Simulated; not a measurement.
We consider antifluorite Mg₂Si, described by r²SCAN (plane waves, PAW).

Input file:

Input:
```yaml
crystal:
  lattice:
    - [0.0, 3.104233476, 3.104233476]
    - [3.104233476, 0.0, 3.104233476]
    - [3.104233476, 3.104233476, 0.0]
  atoms:
    - { symbol: Mg, position: [0.25, 0.25, 0.25] }
    - { symbol: Mg, position: [0.75, 0.75, 0.75] }
    - { symbol: Si, position: [0.0, 0.0, 0.0] }
basis:
  ecutwfc: 560
  ecutrho_ratio: 4
  xc_grid: 3
kpoints:
  mp_grid: { grid: [10, 10, 10] }
hamiltonian:
  xc: r2scan
  dispersion: none
  pseudopotentials: { kind: paw }
scf:
  occupations: { method: fermi_dirac, width: 0.01 }
  convergence: { dr2_threshold: 0.0000000003 }
output:
  forces: true
  stress: true
  eigenvalues: true
```

How many irreducible k-points, plane waves at Γ does the program set up, and what pressure does the run end with?

47 irreducible k-points, 1807 plane waves at Γ; P = 4.07 GPa, so the cell is compressed on average and its volume would grow at this level.

The run printed, among other lines:

```
Crystal: 3 atoms, lattice volume = 59.826 Å³
Basis set: ecut = 560 eV, 1807 PW (Γ), exchange–correlation on 108×108×108 points (27 copies of the dense FFT grid, shifted against one another)
Bands: 16, of which v1, the nominal top of the filled ones, is band 12 counted from 1 (11 counted from 0)
Symmetry: 48 space group operations
Space group: Fm-3m (ITA 225), of the structure as read, at distance tolerance 3.9e-5 Å
k-points: 47 of 1000
Functional: x = r2scan, c = r2scan; τ floored in thin density (d = 2e-4 eV/Å³)
SCF iter   1: F=—  HF=-4492.421215 eV  |F-HF|=—  |Δ(HF+E_count)|=         —  Δρ=7.13e-3  dr2=2.40e-2  dr2_τ=6.22e-3
SCF iter   2: F=—  HF=-4492.445579 eV  |F-HF|=—  |Δ(HF+E_count)|=   2.44e-2  Δρ=2.01e-3  dr2=1.32e-3  dr2_τ=6.94e-5
  ...
SCF iter   6: F=—  HF=-4492.445714 eV  |F-HF|=—  |Δ(HF+E_count)|=   1.79e-6  Δρ=8.08e-7  dr2=6.75e-10  dr2_τ=2.23e-11
SCF iter   7: F=-4492.445714 eV  HF=-4492.445714 eV  |F-HF|=0.00e0  |Δ(HF+E_count)|=  1.98e-10  Δρ=5.89e-8  dr2=2.10e-12  dr2_τ=3.21e-14
SCF 1 converged in 7 iterations: F = -4492.445714 eV  dr2 = 2.10e-12
SCF converged after 7 iterations
Free energy (F): -4492.445714 eV
Internal energy: -4492.445714 eV  (E = F + TS)
E sigma→0 (E₀):  -4492.445714 eV
Fermi energy:    6.585930 eV
--- Forces (eV/Å), atoms counted from 1 ---
  atom   1  Mg    -0.00000000     0.00000000     0.00000000
  atom   2  Mg     0.00000000     0.00000000     0.00000000
  atom   3  Si    -0.00000000    -0.00000000     0.00000000
--- Stress (GPa, compression-positive) ---
        4.070933       0.000000      -0.000000
        0.000000       4.070933      -0.000000
       -0.000000      -0.000000       4.070933
  P = ⅓ Tr σ = 4.0709 GPa (40.709 kbar)
```

The cell is one volume of an energy–volume scan, off the minimum.

The PAW data were made under PBE.
